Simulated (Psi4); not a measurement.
# SiH3S (SMILES [SiH2]S) at UDSD-PBEB95/pcseg-3 (density fitting, density fitting for correlation)

What is the vertical ionisation energy of SiH3S at UDSD-PBEB95/pcseg-3 (density fitting, density fitting for correlation)? 

The calculation is run with Psi4 1.11.

## 1. The structure to begin with

SiH3S: 5 atoms, total charge 0, spin state doublet. As SMILES, `[SiH2]S`. The shape is that of a PBE0-D4/def2-TZVP optimisation. This is one conformer, not always the lowest.

Bond lengths: Si1–S2 2.132 Å, Si1–H3 1.492 Å, Si1–H4 1.488 Å, S2–H5 1.344 Å. Angles: Si1–S2–H5 94.7°, S2–Si1–H3 111.4°, S2–Si1–H4 105.0°, H3–Si1–H4 110.5°.

## 2. The energy at UDSD-PBEB95/pcseg-3 (density fitting, density fitting for correlation)

job.inp reads:

```
memory 1600 mb

molecule geom {
  0 2
  Si
  S 1 R2
  H 1 R3 2 A3
  H 1 R4 3 A4 2 D4
  H 2 R5 1 A5 4 D5

  R2 = 2.132293
  R3 = 1.492481
  A3 = 111.39169
  R4 = 1.487865
  A4 = 110.46229
  D4 = -116.23684
  R5 = 1.343675
  A5 = 94.74795
  D5 = 173.28682
}

set globals {
  reference   uks
  freeze_core true
}

e_tot = energy('dsd-pbeb95/pcseg-3')
```

Launch:

```bash
psi4 -i job.inp -o job.out -n 1
```

job.out:

```text
[...]
  Running in c1 symmetry.
[...]
  Nuclear repulsion =   80.927909859448505
[...]
  Multiplicity = 2
[...]
  Nalpha       = 17
  Nbeta        = 16
[...]
    Number of basis functions: 227
[...]
   @DF-UKS iter   1:  -688.83432816011486   -3.96399e-01   1.20746e-03 ADIIS/DIIS
[...]
   @DF-UKS iter   8:  -688.87420436846378   -8.55916e-07   7.04236e-07 DIIS
[...]
   @S^2 Observed:                7.547996912E-01
[...]
    Orbital Energies [Eh]
    ---------------------
    Alpha Occupied:
       1A    -90.715432     2A    -67.722598     3A     -8.560336
       4A     -6.350774     5A     -6.349932     6A     -6.347709
       7A     -5.814653     8A     -4.023499     9A     -4.016627
      10A     -4.015545    11A     -0.889314    12A     -0.641450
      13A     -0.508916    14A     -0.443029    15A     -0.424222
      16A     -0.370930    17A     -0.279634
    Alpha Virtual:
      18A      0.038017    19A      0.047758    20A      0.073175
      21A      0.085228    22A      0.097622    23A      0.102819
      24A      0.113915    25A      0.152409    26A      0.156789
[...]
  @DF-UKS Final Energy:  -688.87420436846378
   => Energetics <=
    Nuclear Repulsion Energy =             80.9279098594485049
    One-Electron Energy =               -1114.2627208431267718
    Two-Electron Energy =                 359.5210715584420313
    DFT Exchange-Correlation Energy =     -15.0604649432274798
    Empirical Dispersion Energy =           0.0000000000000000
    VV10 Nonlocal Energy =                  0.0000000000000000
    Total Energy =                       -688.8742043684637792
[...]
 Multipole Moments:
 ------------------------------------------------------------------------------------
     Multipole            Electronic (a.u.)      Nuclear  (a.u.)        Total (a.u.)
 ------------------------------------------------------------------------------------
 L = 1.  Multiply by 2.5417464519 to convert [e a0] to [Debye]
 Dipole X            :         -0.4096986            0.1522776           -0.2574209
 Dipole Y            :         -1.1275385            1.3132515            0.1857130
 Dipole Z            :          1.6412985           -1.8679852           -0.2266867
 Magnitude           :                                                    0.3900535
[...]
```

It took 23 s on 1 thread of INTEL XEON PLATINUM 8581C at 2.30GHz (Emerald Rapids), shared host; peak memory 1.1 GiB.

## 3. The singlet cation at the same level

job.in reads:

```
memory 1600 MB

molecule {
  1 1
  Si    -0.096300    -0.694000    -0.309300
  S      0.273100     1.406000    -0.294500
  H     -0.094500    -1.256800     1.073000
  H     -1.440300    -0.843200    -0.929900
  H      1.407800     1.314300     0.419300
}

set {
  reference uks
  freeze_core true
}

e, wfn = energy('dsd-pbeb95/pcseg-3', return_wfn=True)
```

Launch:

```bash
psi4 -i job.in -o job.out -n 1
```

job.out:

```text
[...]
  Running in c1 symmetry.
[...]
  Nuclear repulsion =   80.927895414172028
[...]
  Multiplicity = 1
[...]
  Nalpha       = 16
  Nbeta        = 16
[...]
    Number of basis functions: 227
[...]
   @DF-UKS iter   1:  -688.53609639590900   -9.81511e-02   1.17610e-03 ADIIS/DIIS
[...]
   @DF-UKS iter   8:  -688.57543128939267   -1.23102e-07   3.24117e-07 DIIS
[...]
   @S^2 Observed:               -1.847411113E-13
[...]
    Orbital Energies [Eh]
    ---------------------
    Alpha Occupied:
       1A    -90.968784     2A    -68.017022     3A     -8.810328
       4A     -6.600005     5A     -6.599103     6A     -6.597144
       7A     -6.103742     8A     -4.309955     9A     -4.305518
      10A     -4.304710    11A     -1.119378    12A     -0.870654
      13A     -0.735481    14A     -0.676095    15A     -0.646856
      16A     -0.582378
    Alpha Virtual:
      17A     -0.313678    18A     -0.149149    19A     -0.131980
      20A     -0.114338    21A     -0.090012    22A     -0.063368
      23A     -0.057357    24A     -0.051642    25A     -0.029014
[...]
  @DF-UKS Final Energy:  -688.57543128939267
   => Energetics <=
    Nuclear Repulsion Energy =             80.9278954141720277
    One-Electron Energy =               -1105.7770730092247504
    Two-Electron Energy =                 351.2367282967150572
    DFT Exchange-Correlation Energy =     -14.9629819910551607
    Empirical Dispersion Energy =           0.0000000000000000
    VV10 Nonlocal Energy =                  0.0000000000000000
    Total Energy =                       -688.5754312893927818
[...]
 Multipole Moments:
 ------------------------------------------------------------------------------------
     Multipole            Electronic (a.u.)      Nuclear  (a.u.)        Total (a.u.)
 ------------------------------------------------------------------------------------
 L = 1.  Multiply by 2.5417464519 to convert [e a0] to [Debye]
 Dipole X            :          0.6642782           -0.3823928            0.2818855
 Dipole Y            :          0.4703999           -1.8386631           -1.3682632
 Dipole Z            :         -1.2019504            1.3077779            0.1058275
 Magnitude           :                                                    1.4010007
[...]
```

It took 23 s on 1 thread of INTEL XEON PLATINUM 8581C at 2.30GHz (Emerald Rapids), shared host; peak memory 1.1 GiB.

## 4. What came out

Level: UDSD-PBEB95/pcseg-3 (density fitting, density fitting for correlation), 10 core orbitals frozen.

```
                                                               quantity          value
                                            doublet SiH3S: total energy  -689.02496 Eh
doublet SiH3S: HOMO energy (SCF part's orbitals) (highest over α and β)       -7.61 eV
 doublet SiH3S: LUMO energy (SCF part's orbitals) (lowest over α and β)       -0.75 eV
                                                    doublet SiH3S: ⟨S²⟩          0.755
                                           singlet cation: total energy  -688.72643 Eh
                      singlet cation: HOMO energy (SCF part's orbitals)      -15.85 eV
                      singlet cation: LUMO energy (SCF part's orbitals)       -8.54 eV
                    singlet cation: HOMO–LUMO gap (SCF part's orbitals)        7.31 eV
                     vertical ionisation energy (to the singlet cation)       8.123 eV
```

In words: The vertical ionisation energy comes to 8.12 eV (187 kcal/mol). Only the singlet of the ionised species was computed; a triplet could lie lower.
